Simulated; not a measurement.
Born–Oppenheimer molecular dynamics of CH5B (7 atoms, charge 0, multiplicity 1). It goes on from the last frame of an earlier run, with new velocities.

Computed with an electronic-structure code, RKS B3LYP/def2-SVP.

| Item | Value |
| --- | --- |
| ensemble | NVE (Milne-controlled integrator) |
| time step | 4 fs |
| steps asked | 40 |
| starting velocities drawn for | 400 K |
| seed | 188599 |

First frame:

```xyz
7
Properties=species:S:1:pos:R:3
B 0.009 -0.010 0.018
C -0.011 -0.046 1.565
H -0.926 -0.517 2.004
H 0.892 -0.556 1.965
H -0.021 0.992 1.939
H 1.047 -0.334 -0.565
H -1.026 0.334 -0.540
```

(1) What does the run give?

(2) What happens to the structure?

(3) How do temperature and energy run in time?

## Answers

(1) The run went to its last step.

```json
{"steps done": "40", "time covered": "160 fs", "mean temperature over the second half": "360221 K", "spread of the potential energy over the second half": "3.1 meV per atom", "mean potential energy of the second half above the start": "5062.9 meV per atom"}
```

The conserved energy changed by up to 45000 meV per atom, so the integration failed: the time step of 4 fs is too long for the fastest motions that this run met, and the later frames carry no physical meaning.

(2) Parted: B1–C2 1.55 → 52.77 Å, B1–H6 1.23 → 189.46 Å, B1–H7 1.22 → 62.62 Å, C2–H3 1.12 → 158.80 Å, C2–H4 1.11 → 25.82 Å, C2–H5 1.10 → 74.43 Å. It ends as B + C + H + H + H + H + H. Pairs count as bonded within 1.25 times the sum of covalent radii (0.12 Å more for H–H). This is one draw of velocities; another would differ in detail.

(3) 
```tsv
time (fs)	T (K)	potential energy less start (eV)	conserved less start (meV/atom)
0	400	0.000	0.00
4	1285	0.754	189.47
8	12220	4.978	1802.45
12	4481	9.363	1714.38
16	232899	19.123	24198.16
20	423054	34.031	43884.67
24	307501	29.994	32639.08
28	388651	29.761	40098.19
32	380022	30.034	39340.57
36	256932	31.422	28174.07
40	438683	34.419	45383.04
44	381276	34.922	40154.65
48	282601	35.183	31081.35
52	417751	35.261	43570.77
56	381567	35.286	40233.47
60	282445	35.316	31085.92
64	417445	35.344	43554.35
68	381403	35.356	40228.26
72	282366	35.370	31086.36
76	417313	35.385	43547.97
80	381306	35.392	40224.54
84	282330	35.400	31087.38
88	417240	35.410	43544.80
92	381243	35.415	40221.97
96	282312	35.420	31088.58
100	417197	35.427	43543.26
104	381199	35.431	40220.18
108	282303	35.435	31089.82
112	417171	35.440	43542.63
116	381167	35.442	40218.90
120	282300	35.445	31091.04
124	417155	35.449	43542.53
128	381144	35.451	40217.99
132	282300	35.453	31092.21
136	417146	35.456	43542.77
140	381126	35.458	40217.32
144	282302	35.460	31093.32
148	417142	35.462	43543.21
152	381112	35.464	40216.85
156	282305	35.465	31094.38
160	417140	35.467	43543.79
```

The run took 78 s on 1 thread of AMD EPYC 9R45 96-Core Processor (Zen 5), on a shared host, peak memory 0.13 GiB.
